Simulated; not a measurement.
A run for the program: R-wB97M-V/def2-TZVPPD on ClH3S (a complex), monomers drawn apart or pushed together. Files ending in .json are basis or fitting sets from the Basis Set Exchange.

Input:
```yaml
crystal:
  periodic: [false, false, false]
  atoms:
    - {symbol: Cl, position_ang: [-0.23466976, 0.31584645, -0.70187454]}
    - {symbol: H, position_ang: [-0.51165338, 0.48619689, 0.55671537]}
    - {symbol: S, position_ang: [-0.86260529, 0.59821536, 2.67388782]}
    - {symbol: H, position_ang: [0.43139309, 0.36366670, 2.94815791]}
    - {symbol: H, position_ang: [-1.17715871, -0.70629500, 2.73695976]}
basis:
  gaussian:
    orbitals: def2-TZVPPD.json
hamiltonian:
  xc: {name: wB97M-V}
scf: {lower_state_search: off}
```

The log:

```
WARN dft: RAYON_NUM_THREADS=1 ignored (pool sized by the plan → 1); use --threads N
Functional definition: wB97M-V
these checks for a lower state are left out or cut short: stability, starts, cluster_reference, orbital_swaps, neighbouring_geometries, increment
integrals: 0.09 GiB planned
822 factors; their error is unknown
integrals: 0.12 GiB planned
196 factors; integrals over basis functions are off by at most 6.0e-5 eV
mean field: 0.70 GiB planned
mean field evaluation 1: about -23405.7581 eV, gradient 1.3e1 eV
mean field evaluation 2: about -23406.2548 eV, gradient 8.8e0 eV
mean field evaluation 4: about -23406.3915 eV, gradient 3.1e-1 eV
mean field evaluation 8: about -23406.4234 eV, gradient 1.8e-1 eV
mean field evaluation 16: about -23406.4234 eV, gradient 2.4e-5 eV
mean field -23406.42339027 eV, -860.1701941489 hartree, gradient 5.5e-6 eV, S^2 0.000000; 0 other end points of the search recorded, 0 dependent functions left out
reference -23406.42347235 eV, -860.1701971650 hartree; 18, 18 occupied and 135, 135 virtual orbitals, 822 factors
Total energy: -23406.42347235 eV, -860.1701971650 hartree
Checks for a lower state left out: stability, starts, cluster_reference, orbital_swaps, neighbouring_geometries, increment
```

The calculation finished and met its thresholds.

Cost: very roughly 4 core-seconds.
